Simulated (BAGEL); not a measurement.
# B2PH5 (SMILES BPB) at HF/STO-3G (density fitting with qzvpp-jkfit)

Aim: the vertical singlet–triplet gap of B2PH5 at HF/STO-3G (density fitting with qzvpp-jkfit), from 2 runs. 

The results are computed with BAGEL 1.2.2.

15 further runs of the same task are left out: 15 set aside as unsound or not needed.

## (1) The system as given

The species is B2PH5 (8 atoms), meant as a singlet with charge 0. SMILES: `BPB`. The coordinates come from a GFN2-xTB relaxation.

Bond lengths: B1–P2 1.795 Å, P2–B3 1.795 Å, B1–H4 1.168 Å, B1–H5 1.171 Å, P2–H6 1.376 Å, B3–H7 1.168 Å, B3–H8 1.171 Å. Angles: B1–P2–B3 128.2°, B1–P2–H6 115.8°, B3–P2–H6 115.8°, P2–B1–H4 121.0°, P2–B1–H5 118.0°, P2–B3–H7 121.0°, P2–B3–H8 118.0°, H4–B1–H5 121.0°, H7–B3–H8 121.0°.

## (2) A single-point energy at HF/STO-3G (density fitting with qzvpp-jkfit)

Contents of input.json:

```json
{ "bagel": [

{
  "title": "molecule",
  "basis": "sto-3g",
  "df_basis": "qzvpp-jkfit",
  "angstrom": true,
  "geometry": [
    { "atom": "B", "xyz": [   -1.222880,    0.755110,   -0.773190 ] },
    { "atom": "P", "xyz": [   -0.053230,    0.244130,    0.489240 ] },
    { "atom": "B", "xyz": [    1.289880,   -0.938350,    0.346080 ] },
    { "atom": "H", "xyz": [   -2.093210,    1.493130,   -0.523530 ] },
    { "atom": "H", "xyz": [   -1.084030,    0.331020,   -1.855290 ] },
    { "atom": "H", "xyz": [   -0.275110,    0.748970,    1.749410 ] },
    { "atom": "H", "xyz": [    1.940270,   -1.226150,    1.273170 ] },
    { "atom": "H", "xyz": [    1.498310,   -1.407840,   -0.705890 ] }
  ]
},
{ "title": "hf" },
{ "title": "print", "file": "orbitals.molden", "orbitals": true }

]}
```

Started as:

```sh
BAGEL_NUM_THREADS=1 BAGEL input.json > input.out
```

Standard output:

```text
* using 1 threads per process

  ===============================================================
  ===============================================================

  *** Geometry ***

  { "atom" : "B", "xyz" : [     -2.310908,      1.426951,     -1.461117 ] },
  { "atom" : "P", "xyz" : [     -0.100590,      0.461339,      0.924530 ] },
  { "atom" : "B", "xyz" : [      2.437520,     -1.773225,      0.653996 ] },
  { "atom" : "H", "xyz" : [     -3.955594,      2.821607,     -0.989328 ] },
  { "atom" : "H", "xyz" : [     -2.048520,      0.625537,     -3.505990 ] },
  { "atom" : "H", "xyz" : [     -0.519883,      1.415348,      3.305906 ] },
  { "atom" : "H", "xyz" : [      3.666579,     -2.317088,      2.405943 ] },
  { "atom" : "H", "xyz" : [      2.831396,     -2.660432,     -1.333939 ] },

  Number of auxiliary basis functions:      368

  Since a DF basis is specified, we compute 2- and 3-index integrals:
    o Being stored without compression. Storage requirement is 0.002 GB

  Number of basis functions:       24
  Number of electrons      :       30

    * METHOD: MOLECULE                             0.09

  *** RHF ***

  === Nuclear Repulsion ===
    81.8141465121

      * DIIS with orbital gradients will be used.

  === RHF iteration (sto-3g) ===
      0       -388.50615999          0.01067962           0.01
      1       -388.54102183          0.00274565           0.00
      2       -388.54373851          0.00040815           0.00
      3       -388.54380943          0.00014140           0.01
      4       -388.54381921          0.00003556           0.01
      5       -388.54381981          0.00000359           0.01
      6       -388.54381982          0.00000053           0.00
      7       -388.54381982          0.00000023           0.00
      8       -388.54381982          0.00000005           0.00
      9       -388.54381982          0.00000001           0.01
    * SCF iteration converged.

    * Permanent dipole moment:
           (    0.050298,    -0.118416,    -0.292482) a.u.

    * METHOD: HF                                   0.10

    * METHOD: PRINT                                0.00

  ===============================================================
```

Run time: 0.32 s. Hardware: 1 thread of Arm Neoverse V1, shared host.

## (3) The triplet, same level

Contents of input.json:

```json
{ "bagel" : [

{
  "title" : "molecule",
  "basis" : "sto-3g",
  "df_basis" : "qzvpp-jkfit",
  "angstrom" : true,
  "geometry" : [
    { "atom" : "B", "xyz" : [   -1.222880,    0.755110,   -0.773190 ] },
    { "atom" : "P", "xyz" : [   -0.053230,    0.244130,    0.489240 ] },
    { "atom" : "B", "xyz" : [    1.289880,   -0.938350,    0.346080 ] },
    { "atom" : "H", "xyz" : [   -2.093210,    1.493130,   -0.523530 ] },
    { "atom" : "H", "xyz" : [   -1.084030,    0.331020,   -1.855290 ] },
    { "atom" : "H", "xyz" : [   -0.275110,    0.748970,    1.749410 ] },
    { "atom" : "H", "xyz" : [    1.940270,   -1.226150,    1.273170 ] },
    { "atom" : "H", "xyz" : [    1.498310,   -1.407840,   -0.705890 ] }
  ]
},
{ "title" : "uhf", "nopen" : 2 },
{ "title" : "print", "file" : "orbitals.molden", "orbitals" : true }

]}
```

Started as:

```sh
BAGEL_NUM_THREADS=1 BAGEL input.json > input.out
```

Standard output:

```text
* using 1 threads per process

  ===============================================================
  ===============================================================

  *** Geometry ***

  { "atom" : "B", "xyz" : [     -2.310908,      1.426951,     -1.461117 ] },
  { "atom" : "P", "xyz" : [     -0.100590,      0.461339,      0.924530 ] },
  { "atom" : "B", "xyz" : [      2.437520,     -1.773225,      0.653996 ] },
  { "atom" : "H", "xyz" : [     -3.955594,      2.821607,     -0.989328 ] },
  { "atom" : "H", "xyz" : [     -2.048520,      0.625537,     -3.505990 ] },
  { "atom" : "H", "xyz" : [     -0.519883,      1.415348,      3.305906 ] },
  { "atom" : "H", "xyz" : [      3.666579,     -2.317088,      2.405943 ] },
  { "atom" : "H", "xyz" : [      2.831396,     -2.660432,     -1.333939 ] },

  Number of auxiliary basis functions:      368

  Since a DF basis is specified, we compute 2- and 3-index integrals:
    o Being stored without compression. Storage requirement is 0.002 GB

  Number of basis functions:       24
  Number of electrons      :       30

    * METHOD: MOLECULE                             0.09

  *** Open-shell HF ***

  === Nuclear Repulsion ===
    81.8141465121

      * DIIS with orbital gradients will be used.

  === UHF iteration (sto-3g) ===
      0       -388.33869102          0.02509183           0.01
      1       -388.38839623          0.00550668           0.01
      2       -388.39108774          0.00136084           0.01
      3       -388.39145867          0.00015357           0.01
      4       -388.39151507          0.00004406           0.01
      5       -388.39153903          0.00001708           0.01
      6       -388.39154515          0.00000257           0.01
      7       -388.39154529          0.00000116           0.01
      8       -388.39154530          0.00000082           0.01
      9       -388.39154530          0.00000085           0.01
     10       -388.39154530          0.00000085           0.01
     11       -388.39154530          0.00000085           0.01
     12       -388.39154530          0.00000085           0.01
     13       -388.39154530          0.00000079           0.01
     14       -388.39154530          0.00000082           0.01
     15       -388.39154530          0.00000084           0.01
     16       -388.39154530          0.00000084           0.01
     17       -388.39154530          0.00000085           0.01
     18       -388.39154530          0.00000080           0.01
     19       -388.39154531          0.00000059           0.01
     20       -388.39154532          0.00000051           0.01
     21       -388.39154533          0.00000022           0.01
     22       -388.39154534          0.00000008           0.01
     23       -388.39154534          0.00000004           0.01
     24       -388.39154534          0.00000001           0.01
     25       -388.39154534          0.00000001           0.01
    * SCF iteration converged.

    * S^2 (UHF) is 2.0111

    * Permanent dipole moment:
           (    0.150116,    -0.517114,    -1.042608) a.u.

    * METHOD: UHF                                  0.37

    * METHOD: PRINT                                0.00

  ===============================================================
```

It took 0.59 s on 1 thread of Arm Neoverse V1, shared host.

## (4) Summary of results

Level: HF/STO-3G (density fitting with qzvpp-jkfit).

| quantity | value |
| --- | --- |
| singlet: total energy | -388.54382 Eh |
| singlet: dipole moment | 0.81 D |
| singlet: HOMO energy | -7.02 eV |
| singlet: LUMO energy | 5.78 eV |
| singlet: HOMO–LUMO gap | 12.80 eV |
| triplet: total energy | -388.39155 Eh |
| triplet: dipole moment | 2.98 D |
| triplet: ⟨S²⟩ | 2.011 |
| vertical energy of the triplet above the singlet | 4.144 eV |

What this shows: At this shape the triplet lies 4.14 eV (96 kcal/mol) above the singlet. In a minimal basis such a difference can be off by several eV, whatever the method.
